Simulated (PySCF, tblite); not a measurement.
# C4H4O: protonation, NMR shifts, electronic excitations, part 3 of 4

tblite 0.8.0 and PySCF 2.14.0. Atoms count from 0. Earlier steps stand in the parts before.

### 23 Optimising the geometry with GFN2-xTB

This step treats C₄H₅O+, `c1cc[oH+]c1`.

What the job is given:

```
{"job": {"kind": "relax", "xc": "GFN2-xTB", "basis": "xTB"}, "charge": 1, "multiplicity": 1}
C      0.404200     0.916600    -0.251400
C     -0.934200     0.359800    -0.301600
C     -0.765100    -0.935600     0.172800
O      0.503900    -1.166200     0.451000
C      1.206800    -0.063300     0.230400
H      0.668000     1.929900    -0.539400
H     -1.847800     0.835600    -0.604500
H     -1.469900    -1.737600     0.327100
H      2.287100    -0.114500     0.414300
H      0.793300    -2.078200     0.780000
```

The log of the run:

```text
step      E/eV     max force
  0    -398.40224    3.580
  1    -398.60440    1.346
  2    -398.64756    0.615
  3    -398.66256    0.406
  4    -398.67605    0.327
  5    -398.68495    0.202
  6    -398.68882    0.198
  7    -398.69162    0.236
  8    -398.69393    0.195
  9    -398.69528    0.096
 10    -398.69567    0.049
 11    -398.69574    0.024
 12    -398.69577    0.023
 13    -398.69585    0.023
 14    -398.69593    0.027
 15    -398.69600    0.022
 16    -398.69604    0.026
 17    -398.69611    0.030
 18    -398.69623    0.037
 19    -398.69648    0.063
 20    -398.69686    0.105
 21    -398.69747    0.109
 22    -398.69938    0.195
 23    -398.70033    0.190
 24    -398.70258    0.162
 25    -398.70443    0.107
 26    -398.70573    0.138
 27    -398.70651    0.113
 28    -398.70748    0.106
 29    -398.70838    0.081
 30    -398.70888    0.065
 31    -398.70925    0.057
 32    -398.70958    0.061
 33    -398.70986    0.044
 34    -398.71002    0.046
 35    -398.71011    0.023
 36    -398.71017    0.018
 37    -398.71020    0.016
 38    -398.71022    0.014
 39    -398.71023    0.008
```

Along the way: (not every step is listed)

```
step  energy from step 0 (eV)  largest force (eV/Å)
   0                   0.0000                3.5799
   1                  -0.2022                1.3458
   2                  -0.2453                0.6154
   3                  -0.2603                0.4065
   4                  -0.2738                0.3269
   5                  -0.2827                0.2020
   6                  -0.2866                0.1976
   7                  -0.2894                0.2361
   8                  -0.2917                0.1949
  10                  -0.2934                0.0486
  12                  -0.2935                0.0231
  14                  -0.2937                0.0273
  16                  -0.2938                0.0263
  18                  -0.2940                0.0366
  20                  -0.2946                0.1050
  22                  -0.2971                0.1949
  24                  -0.3003                0.1616
  26                  -0.3035                0.1376
  28                  -0.3052                0.1058
  30                  -0.3066                0.0646
  32                  -0.3073                0.0613
  34                  -0.3078                0.0463
  35                  -0.3079                0.0226
  36                  -0.3079                0.0180
  37                  -0.3080                0.0156
  38                  -0.3080                0.0145
  39                  -0.3080                0.0080
```

Close pairs (by a distance rule), those that changed most:

```
 bond  before (Å)  after (Å)  change (Å)
C2–O3       1.319      1.404      +0.085
O3–C4       1.326      1.404      +0.078
C1–C2       1.390      1.342      -0.048
O3–H9       1.012      0.978      -0.034
C4–H8       1.097      1.073      -0.024
C0–H5       1.086      1.072      -0.014
C0–C4       1.355      1.342      -0.013
C0–C1       1.450      1.438      -0.012
```

The end geometry stands in the next job.

### 24 Harmonic vibrations with GFN2-xTB

What the job is given:

```
{"job": {"kind": "ir", "xc": "GFN2-xTB", "basis": "xTB"}, "charge": 1, "multiplicity": 1}
C      0.407789     0.885950    -0.253407
C     -0.913657     0.319238    -0.288648
C     -0.839978    -0.931327     0.192974
O      0.482651    -1.166790     0.600829
C      1.240788    -0.038889     0.248711
H      0.666551     1.876170    -0.573349
H     -1.794539     0.821079    -0.638164
H     -1.563088    -1.704525     0.366775
H      2.290203    -0.050521     0.471256
H      0.869544    -2.063762     0.551767
```

The log of the run:

```text
mode    cm-1     km/mol
  1     366.2    265.76
  2     520.1     14.68
  3     558.7      1.19
  4     735.9      1.19
  5     760.1     83.70
  6     783.4      4.72
  7     793.9      0.19
  8     855.4     21.76
  9     888.6      3.48
 10     910.1     69.06
 11     926.2     30.38
 12    1033.9      0.20
 13    1066.0      1.64
 14    1083.6      4.41
 15    1141.1     12.48
 16    1148.2     57.63
 17    1297.7      0.43
 18    1485.4     19.78
 19    1599.3      0.94
 20    3160.0     18.59
 21    3162.3     40.75
 22    3175.4     43.94
 23    3184.6     18.77
 24    3253.3    177.30
ZPE 202.704  H(298)-E 216.455  G(298)-E 132.769 kJ/mol  S 280.69 J/(mol K)
```

Which atoms move in the most intense modes:

```
cm⁻¹  km/mol                               atoms
 366   265.8                    H9 85 %, O3 10 %
 760    83.7  H8 37 %, H7 37 %, C4 10 %, C2 10 %
 910    69.1           O3 31 %, C2 21 %, C4 21 %
 926    30.4  H9 39 %, C4 17 %, C2 16 %, O3 13 %
1148    57.6  H9 29 %, O3 27 %, C4 11 %, C2 11 %
3162    40.8           H8 40 %, H7 31 %, H5 11 %
3175    43.9           H6 37 %, H5 33 %, H7 11 %
3253   177.3                             H9 94 %
```

### 25 Relaxing the molecule at PBE0-D3(BJ)/def2-SVP

This step treats C4H5O+, `c1cc[oH+]c1`.

The job, as its differences from that of step 24:

```diff
@@ -1,2 +1,2 @@
-{"job": {"kind": "ir", "xc": "GFN2-xTB", "basis": "xTB"}, "charge": 1, "multiplicity": 1}
+{"job": {"xc": "PBE0", "basis": "def2-SVP", "d3": "d3bj", "grid": 1, "kind": "geom"}, "charge": 1, "multiplicity": 1}
 C      0.407789     0.885950    -0.253407
```

The log of the run:

```text
step   0  E = -229.86782649  max force = 0.020576
step   1  E = -229.87060962  max force = 0.005698
step   2  E = -229.87074206  max force = 0.001682
step   3  E = -229.87078199  max force = 0.001916
step   4  E = -229.87080876  max force = 0.000654
step   5  E = -229.87082021  max force = 0.000319
optimisation converged
```

Run time: 16 s. Hardware: 1 thread of Arm Neoverse V1, shared host.

Step by step:

```
step  energy from step 0 (eV)  largest force component (eV/Å)
   0                   0.0000                          1.0581
   1                  -0.0757                          0.2930
   2                  -0.0793                          0.0865
   3                  -0.0804                          0.0985
   4                  -0.0812                          0.0336
   5                  -0.0815                          0.0164
```

Distances of close pairs at the start and the end, largest changes first:

```
 bond  before (Å)  after (Å)  change (Å)
O3–C4       1.404      1.424      +0.020
C2–O3       1.404      1.424      +0.020
C0–H5       1.072      1.090      +0.017
C1–H6       1.072      1.090      +0.017
C2–H7       1.073      1.088      +0.015
C4–H8       1.073      1.088      +0.015
C0–C1       1.438      1.447      +0.009
C0–C4       1.342      1.340      -0.002
```

The next job starts from the end point, and lists it.

```
                         at the end point                value
  point group (found at 0.08 Å tolerance)                   Cs
rotational constants (GHz, main isotopes)  8.830, 8.743, 4.400
```

### 26 Harmonic vibrations (C4H5O+, c1cc[oH+]c1): PBE0-D3(BJ)/def2-SVP

What the job is given:

```
{"job": {"xc": "PBE0", "basis": "def2-SVP", "d3": "d3bj", "grid": 2, "kind": "hessian"}, "charge": 1, "multiplicity": 1}
C      0.402102     0.916159    -0.181654
C     -0.930337     0.352775    -0.212976
C     -0.870624    -0.934838     0.152681
O      0.494768    -1.196850     0.459423
C      1.269217    -0.029969     0.203119
H      0.670950     1.944506    -0.421338
H     -1.845248     0.880389    -0.480932
H     -1.553948    -1.767213     0.304491
H      2.335466    -0.122553     0.396371
H      0.875893    -2.098311     0.458602
```

The log of the run:

```text
coarse grid: 8536 points
cycle   1  E = -229.7920117884  dE =  1.198e+00  |g| = 3.556e-01  |ddm| = 3.402e+00
cycle   2  E = -229.7433262329  dE =  4.869e-02  |g| = 5.670e-01  |ddm| = 1.007e+00
cycle   3  E = -229.8304112562  dE = -8.709e-02  |g| = 6.773e-02  |ddm| = 5.978e-01
cycle   4  E = -229.8312565311  dE = -8.453e-04  |g| = 2.514e-02  |ddm| = 6.374e-02
cycle   5  E = -229.8313518602  dE = -9.533e-05  |g| = 9.161e-03  |ddm| = 1.961e-02
cycle   6  E = -229.8313683357  dE = -1.648e-05  |g| = 6.433e-04  |ddm| = 6.942e-03
cycle   7  E = -229.8313684254  dE = -8.969e-08  |g| = 2.559e-04  |ddm| = 9.246e-04
final grid: 82904 points
cycle   8  E = -229.8707786262  dE = -1.792e-05  |g| = 9.195e-03  |ddm| = 2.015e-02
cycle   9  E = -229.8707615374  dE =  1.709e-05  |g| = 1.333e-02  |ddm| = 1.533e-02
cycle  10  E = -229.8707957996  dE = -3.426e-05  |g| = 1.663e-03  |ddm| = 9.364e-03
cycle  11  E = -229.8707964798  dE = -6.802e-07  |g| = 2.868e-04  |ddm| = 1.631e-03
cycle  12  E = -229.8707964985  dE = -1.864e-08  |g| = 1.090e-04  |ddm| = 3.420e-04
cycle  13  E = -229.8707965014  dE = -2.896e-09  |g| = 1.060e-05  |ddm| = 1.009e-04
cycle  14  E = -229.8707965014  dE = -2.842e-11  |g| = 1.300e-06  |ddm| = 1.185e-05
converged SCF energy = -229.8707965014

mode    cm-1
  1     252.6
  2     531.9
  3     579.6
  4     681.5
  5     731.0
  6     833.0
  7     849.5
  8     904.4
  9     908.8
 10     919.8
 11     952.7
 12    1043.2
 13    1130.1
 14    1150.3
 15    1250.0
 16    1350.0
 17    1391.2
 18    1601.3
 19    1696.9
 20    3279.0
 21    3286.1
 22    3321.3
 23    3326.2
 24    3700.9
ZPE 213.363  H(298)-E 227.272  G(298)-E 143.030 kJ/mol  S 282.55 J/(mol K)
```

It took 1.7 min on 1 thread of Arm Neoverse V1, shared host; peak memory 1.4 GiB.

Zero-point energy 213.36 kJ/mol (xTB gave 202.70).

### 27 Single point (C4H5O+, c1cc[oH+]c1): wB97X-D3(BJ)/def2-TZVP

Geometry: PBE0-D3(BJ)/def2-SVP.

The job, as its differences from that of step 26:

```diff
@@ -1,2 +1,2 @@
-{"job": {"xc": "PBE0", "basis": "def2-SVP", "d3": "d3bj", "grid": 2, "kind": "hessian"}, "charge": 1, "multiplicity": 1}
+{"job": {"kind": "sp", "xc": "wB97X", "basis": "def2-TZVP", "d3": "d3bj", "grid": 2}, "charge": 1, "multiplicity": 1}
 C      0.402102     0.916159    -0.181654
```

The log of the run:

```text
coarse grid: 8536 points
cycle   1  E = -230.4264418907  dE =  1.496e+00  |g| = 4.087e-01  |ddm| = 2.406e+00
cycle   2  E = -230.4557408985  dE = -2.930e-02  |g| = 3.323e-01  |ddm| = 5.894e-01
cycle   3  E = -230.4796585406  dE = -2.392e-02  |g| = 7.838e-02  |ddm| = 2.228e-01
cycle   4  E = -230.4810328161  dE = -1.374e-03  |g| = 2.522e-02  |ddm| = 8.484e-02
cycle   5  E = -230.4811581161  dE = -1.253e-04  |g| = 8.453e-03  |ddm| = 3.071e-02
cycle   6  E = -230.4811742273  dE = -1.611e-05  |g| = 2.245e-03  |ddm| = 1.059e-02
cycle   7  E = -230.4811761389  dE = -1.912e-06  |g| = 9.391e-04  |ddm| = 3.375e-03
final grid: 82904 points
cycle   8  E = -230.4710871712  dE = -4.541e-05  |g| = 5.014e-03  |ddm| = 3.439e-02
cycle   9  E = -230.4710872240  dE = -5.276e-08  |g| = 5.031e-03  |ddm| = 4.651e-03
cycle  10  E = -230.4710910648  dE = -3.841e-06  |g| = 4.284e-04  |ddm| = 2.023e-03
cycle  11  E = -230.4710910949  dE = -3.014e-08  |g| = 2.068e-04  |ddm| = 4.385e-04
cycle  12  E = -230.4710911056  dE = -1.061e-08  |g| = 4.614e-05  |ddm| = 1.621e-04
cycle  13  E = -230.4710911061  dE = -5.842e-10  |g| = 1.369e-05  |ddm| = 5.772e-05
converged SCF energy = -230.4710911061
```

Wall time 7.4 s (1 thread of Arm Neoverse V1, shared host); peak memory 0.65 GiB.

### 28 Single point (C₄H₅O+, c1cc[oH+]c1): wB97X-D3(BJ)/def2-TZVP in 1,4-dioxane

Geometry: PBE0-D3(BJ)/def2-SVP.

The job, as its differences from that of step 27:

```diff
@@ -1,2 +1,2 @@
-{"job": {"kind": "sp", "xc": "wB97X", "basis": "def2-TZVP", "d3": "d3bj", "grid": 2}, "charge": 1, "multiplicity": 1}
+{"job": {"kind": "sp", "xc": "wB97X", "basis": "def2-TZVP", "d3": "d3bj", "grid": 2, "solvent": "1,4-dioxane"}, "charge": 1, "multiplicity": 1}
 C      0.402102     0.916159    -0.181654
```

The log of the run:

```text
final grid: 82904 points
cycle   1  E = -230.5276778631  dE = -3.261e-04  |g| = 1.491e-02  |ddm| = 1.266e-01
cycle   2  E = -230.5276848759  dE = -7.013e-06  |g| = 1.547e-02  |ddm| = 2.504e-02
cycle   3  E = -230.5277350193  dE = -5.014e-05  |g| = 1.495e-03  |ddm| = 8.400e-03
cycle   4  E = -230.5277356608  dE = -6.415e-07  |g| = 7.287e-04  |ddm| = 3.270e-03
cycle   5  E = -230.5277358017  dE = -1.410e-07  |g| = 2.281e-04  |ddm| = 1.183e-03
cycle   6  E = -230.5277358153  dE = -1.354e-08  |g| = 6.167e-05  |ddm| = 2.682e-04
cycle   7  E = -230.5277358167  dE = -1.465e-09  |g| = 1.861e-05  |ddm| = 1.034e-04
converged SCF energy = -230.5277358167
```

Wall time 7 s (1 thread of Arm Neoverse V1, shared host); peak memory 0.72 GiB.

### 29 Single point (C4H5O+, c1cc[oH+]c1): wB97X-D3(BJ)/def2-TZVP in diethylether

Geometry: PBE0-D3(BJ)/def2-SVP.

The job, as its differences from that of step 28:

```diff
@@ -1,2 +1,2 @@
-{"job": {"kind": "sp", "xc": "wB97X", "basis": "def2-TZVP", "d3": "d3bj", "grid": 2, "solvent": "1,4-dioxane"}, "charge": 1, "multiplicity": 1}
+{"job": {"kind": "sp", "xc": "wB97X", "basis": "def2-TZVP", "d3": "d3bj", "grid": 2, "solvent": "diethylether"}, "charge": 1, "multiplicity": 1}
 C      0.402102     0.916159    -0.181654
```

The log of the run:

```text
final grid: 82904 points
cycle   1  E = -230.5508338105  dE = -7.917e-04  |g| = 2.189e-02  |ddm| = 1.915e-01
cycle   2  E = -230.5508656486  dE = -3.184e-05  |g| = 2.157e-02  |ddm| = 4.189e-02
cycle   3  E = -230.5509626577  dE = -9.701e-05  |g| = 2.575e-03  |ddm| = 1.210e-02
cycle   4  E = -230.5509647980  dE = -2.140e-06  |g| = 1.233e-03  |ddm| = 5.895e-03
cycle   5  E = -230.5509652173  dE = -4.193e-07  |g| = 3.503e-04  |ddm| = 1.946e-03
cycle   6  E = -230.5509652512  dE = -3.390e-08  |g| = 1.045e-04  |ddm| = 3.979e-04
cycle   7  E = -230.5509652555  dE = -4.365e-09  |g| = 3.052e-05  |ddm| = 1.832e-04
converged SCF energy = -230.5509652555
```

Run time: 7.2 s. Hardware: 1 thread of Arm Neoverse V1, shared host; peak memory 0.7 GiB.

### 30 Protonation: wB97X-D3(BJ)/def2-TZVP

This step combines the energies above: geometries from PBE0-D3(BJ)/def2-SVP, zero-point and thermal terms from PBE0-D3(BJ)/def2-SVP.

What the job is given:

```
{"job": {"kind": "pa", "geom": {"xc": "PBE0", "basis": "def2-SVP", "d3": "d3bj", "grid": 1}, "hess": 1, "level": {"xc": "wB97X", "basis": "def2-TZVP", "d3": "d3bj", "solvents": ["1,4-dioxane", "diethylether"]}}, "charge": 0, "multiplicity": 1}
C      0.387929     0.922748    -0.246139
C     -0.923496     0.351153    -0.278536
C     -0.782504    -0.928021     0.169601
O      0.506417    -1.180831     0.471557
C      1.210033    -0.059432     0.219050
H      0.678978     1.931643    -0.530623
H     -1.848269     0.829809    -0.593448
H     -1.481315    -1.746575     0.322029
H      2.278093    -0.107678     0.415564
```

Output (the driver's rows laid out field by field):

```text
protonation site by site, wB97X-D3(BJ)/def2-TZVP // PBE0-D3(BJ)/def2-SVP

row 1
  formula                 C4H5O
  charge                  1
  multiplicity            1
  smiles                  C1=CC[O+]=C1
  kept                    yes
  pieces                  1
  point_group             Cs
  atom                    2
  element                 C
  electronic              858.72
  enthalpy                833.86
  free_energy             804.49
  solution                1,4-dioxane 938.66, diethylether 990.86
  share_gas               1.0
  share_solution          1,4-dioxane 1.0, diethylether 1.0

row 2
  formula                 C4H5O
  charge                  1
  multiplicity            1
  smiles                  C1=C[O+]=CC1
  kept                    yes
  pieces                  1
  point_group             Cs
  atom                    0
  element                 C
  electronic              808.38
  enthalpy                787.21
  free_energy             758.6
  solution                1,4-dioxane 894.12, diethylether 947.12
  share_gas               9.129e-09
  share_solution          1,4-dioxane 1.574e-08, diethylether 2.173e-08

row 3
  formula                 C4H5O
  charge                  1
  multiplicity            1
  smiles                  c1cc[oH+]c1
  kept                    yes
  pieces                  1
  point_group             Cs
  atom                    3
  element                 O
  electronic              727.67
  enthalpy                704.66
  free_energy             677.09
  solution                1,4-dioxane 820.28, diethylether 878.04
  share_gas               4.792e-23
  share_solution          1,4-dioxane 1.823e-21, diethylether 1.717e-20
```

It took 8.7 min on 1 thread of Arm Neoverse V1, shared host; peak memory 0.7 GiB.

Energy given off on adding a proton (kJ/mol, gas phase, 298 K for the thermal columns):

```
site       product  electronic  enthalpy  free energy
  C2  C1=CC[O+]=C1       858.7     833.9        804.5
  C0  C1=C[O+]=CC1       808.4     787.2        758.6
  O3   c1cc[oH+]c1       727.7     704.7        677.1
```

Free energies in a continuum (kJ/mol, same sign; the bare proton is left unsolvated, so these are no solution acidities or basicities): 1,4-dioxane: C2 938.7, C0 894.1, O3 820.3; diethylether: C2 990.9, C0 947.1, O3 878.0.

### 31 NMR shifts: GIAO PBE0/pcSseg-1

What the job is given:

```
{"job": {"kind": "nmr", "xc": "PBE0", "basis": "pcSseg-1", "pop": false}, "charge": 0, "multiplicity": 1}
C      0.387929     0.922748    -0.246139
C     -0.923496     0.351153    -0.278536
C     -0.782504    -0.928021     0.169601
O      0.506417    -1.180831     0.471557
C      1.210033    -0.059432     0.219050
H      0.678978     1.931643    -0.530623
H     -1.848269     0.829809    -0.593448
H     -1.481315    -1.746575     0.322029
H      2.278093    -0.107678     0.415564
```

Method: GIAO PBE0/pcSseg-1 NMR shielding, non-relativistic, gas phase.

The log of the run:

```text
coarse grid: 7912 points
cycle   1  E = -229.6572869894  dE =  9.447e-01  |g| = 4.050e-01  |ddm| = 2.768e+00
cycle   2  E = -229.6431108576  dE =  1.418e-02  |g| = 5.063e-01  |ddm| = 6.365e-01
cycle   3  E = -229.6924764029  dE = -4.937e-02  |g| = 6.189e-02  |ddm| = 3.120e-01
cycle   4  E = -229.6930360195  dE = -5.596e-04  |g| = 2.850e-02  |ddm| = 4.761e-02
cycle   5  E = -229.6931870092  dE = -1.510e-04  |g| = 1.038e-02  |ddm| = 2.640e-02
cycle   6  E = -229.6932104793  dE = -2.347e-05  |g| = 3.622e-03  |ddm| = 1.122e-02
cycle   7  E = -229.6932136589  dE = -3.180e-06  |g| = 1.415e-04  |ddm| = 2.882e-03
final grid: 77528 points
cycle   8  E = -229.7331404477  dE = -1.127e-05  |g| = 1.032e-02  |ddm| = 2.261e-02
cycle   9  E = -229.7331063784  dE =  3.407e-05  |g| = 1.710e-02  |ddm| = 1.503e-02
cycle  10  E = -229.7331596263  dE = -5.325e-05  |g| = 1.911e-03  |ddm| = 1.034e-02
cycle  11  E = -229.7331605233  dE = -8.970e-07  |g| = 2.347e-04  |ddm| = 1.662e-03
cycle  12  E = -229.7331605323  dE = -9.014e-09  |g| = 1.181e-04  |ddm| = 2.375e-04
cycle  13  E = -229.7331605358  dE = -3.495e-09  |g| = 9.739e-06  |ddm| = 1.012e-04
cycle  14  E = -229.7331605358  dE = -2.132e-11  |g| = 1.527e-06  |ddm| = 1.160e-05
converged SCF energy = -229.7331605358

GIAO shielding tensors (ppm)
atom      isotropic    diamagn.    paramagn.     s11        s22        s33       span
  0 C       69.021     253.980    -184.959    -19.214     65.174    161.101    180.315
  1 C       69.014     253.974    -184.960    -19.236     65.178    161.100    180.336
  2 C       38.320     252.592    -214.272    -40.767     46.416    109.309    150.076
  3 O       27.544     395.582    -368.038   -121.222    -56.267    260.121    381.343
  4 C       38.326     252.586    -214.260    -40.749     46.418    109.310    150.059
  5 H       24.719      30.634      -5.915     22.831     25.313     26.014      3.183
  6 H       24.719      30.638      -5.919     22.831     25.312     26.014      3.182
  7 H       23.847      29.661      -5.814     21.018     25.192     25.333      4.315
  8 H       23.847      29.653      -5.806     21.017     25.191     25.334      4.317
```

Wall time 5.1 s (1 thread of Arm Neoverse V1, shared host); peak memory 0.51 GiB.

Shifts follow as δ = σ(reference) − σ, with reference shieldings (ppm) from runs at the same level and on the same kind of geometry: ¹H TMS 31.27, ¹³C TMS 184.4, ¹⁷O H2O 334.6. The references are single molecules in the gas phase, so shifts against H2O, NH3, PH3, H3PO4 or CFCl3 are not on the usual liquid scales and can be off by tens of ppm. Atoms listed in one row are averaged.

```
 atoms                                         environment  σ (ppm)  δ (ppm)  δ scaled to CDCl3
C2, C4                 aromatic CH next to the ring oxygen     38.3    146.1              141.3
C0, C1                                         aromatic CH     69.0    115.4              111.5
H7, H8  hydrogen on an aromatic CH next to the ring oxygen    23.85     7.42               7.25
H5, H6                          hydrogen on an aromatic CH    24.72     6.55               6.42
    O3                                aromatic ring oxygen     27.5    307.0                  –
```

The scaled column applies a straight-line fit of computed shieldings to shifts measured in CDCl3 (root-mean-square error 0.21 ppm for H, 2.0 ppm for C).

Ring of atoms C0, C1, C2, O3, C4: NICS(0) -12.8, NICS(1) -10.8, NICS(1)zz -28.2 ppm (means of both faces).

[end of part 3 of 4]
